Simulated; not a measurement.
The input, for the program:

```yaml
crystal:
  periodic: [false, false, false]
  atoms:
    - {symbol: Cu, position_ang: [0.000000, 0.015109, 0.382355]}
    - {symbol: O, position_ang: [0.000000, -0.105079, -1.398874]}
    - {symbol: H, position_ang: [0.000000, 0.715425, -1.900920]}
basis:
  gaussian: {orbitals: 6-31G}
magnetization: {spin_polarized: true, initial_magnetization: 0}
correlation: {method: bccd, electrons: valence, diis_vectors: 12}
scf: {lower_state_search: light}
```

```sh
$ dft run in.yaml --threads 1 --pin off --events-out ev --progress --plain --max-ram 2393MiB
```

Q: Roughly how long does this take on 1 thread of Arm Neoverse V1, shared host, and how much host memory?

A: 16 s wall and 0.16 GiB.

```
395 factors; integrals over basis functions are off by at most 3.7e-4 eV
mean field evaluation 1: about -46635.5117 eV, gradient 4.4e1 eV
mean field evaluation 2: about -46635.5326 eV, gradient 4.4e1 eV
mean field evaluation 4: about -46640.4565 eV, gradient 2.7e0 eV
mean field evaluation 8: about -46640.5685 eV, gradient 4.4e-1 eV
mean field evaluation 16: about -46640.5797 eV, gradient 2.2e-6 eV
mean field evaluation 32: about -46627.8408 eV, gradient 4.4e1 eV
mean field evaluation 64: about -46640.5692 eV, gradient 4.3e-1 eV
mean field evaluation 96: about -46642.1906 eV, gradient 2.1e-4 eV
mean field evaluation 128: about -46642.1906 eV, gradient 3.7e-6 eV
mean field evaluation 160: about -46642.1866 eV, gradient 4.7e-1 eV
...
mean field -46642.19062402 eV, -1714.0688902203 hartree, gradient 1.7e-6 eV, S^2 0.970021; 20 other end points of the search recorded, 0 dependent functions left out
determinant -46642.19062402 eV, -1714.0688902203 hartree, with singles and doubles -46651.48532832 eV, -1714.4104643032 hartree
determinant -46641.87655426 eV, -1714.0573483696 hartree, with singles and doubles -46650.99626635 eV, -1714.3924916073 hartree
determinant -46641.76022196 eV, -1714.0530732365 hartree, with singles and doubles -46650.78883099 eV, -1714.3848684985 hartree
determinant -46641.56307112 eV, -1714.0458280767 hartree, with singles and doubles -46650.61554369 eV, -1714.3785003075 hartree
determinant -46641.56233119 eV, -1714.0458008848 hartree, with singles and doubles -46650.61484084 eV, -1714.3784744785 hartree
determinant -46640.57974199 eV, -1714.0096913977 hartree, with singles and doubles -46651.60032145 eV, -1714.4146902230 hartree
determinant -46639.22071196 eV, -1713.9597479653 hartree, with singles and doubles -46648.46685178 eV, -1714.2995373363 hartree
determinant -46642.19062402 eV, -1714.0688902203 hartree, with singles and doubles -46651.71137482 eV, -1714.4187713589 hartree
determinant -46640.57974199 eV, -1714.0096913977 hartree, with singles and doubles -46651.67005609 eV, -1714.4172529235 hartree
6 core orbitals not correlated: weight in the atoms' cores, before any rotation towards them, 1.000 or more for the frozen orbitals, at most 0.000 for the correlated occupied ones
reference -46642.19062402 eV, -1714.0688902203 hartree; 13, 13 occupied and 21, 21 virtual orbitals, 395 factors
second order -9.54044986 eV of doubles, -0.00000000 eV of singles
...
cycle  22  -9.38814089 eV  change    3.2e-4 eV  update   8.0e-5
cycle  23  -9.38788123 eV  change    2.6e-4 eV  update   5.5e-5
cycle  24  -9.38797376 eV  change   -9.3e-5 eV  update   3.6e-5
cycle  25  -9.38798823 eV  change   -1.4e-5 eV  update   3.0e-5
cycle  26  -9.38789862 eV  change    9.0e-5 eV  update   2.7e-5
cycle  27  -9.38784890 eV  change    5.0e-5 eV  update   2.4e-5
cycle  28  -9.38790496 eV  change   -5.6e-5 eV  update   2.2e-5
cycle  29  -9.38794675 eV  change   -4.2e-5 eV  update   2.0e-5
cycle  30  -9.38788231 eV  change    6.4e-5 eV  update   1.7e-5
cycle  31  -9.38788338 eV  change   -1.1e-6 eV  update   1.2e-5
Total energy: -46651.57850739 eV, -1714.4138885711 hartree
```

The singles that turn the determinant into the Brueckner one have T1 = 0.114.
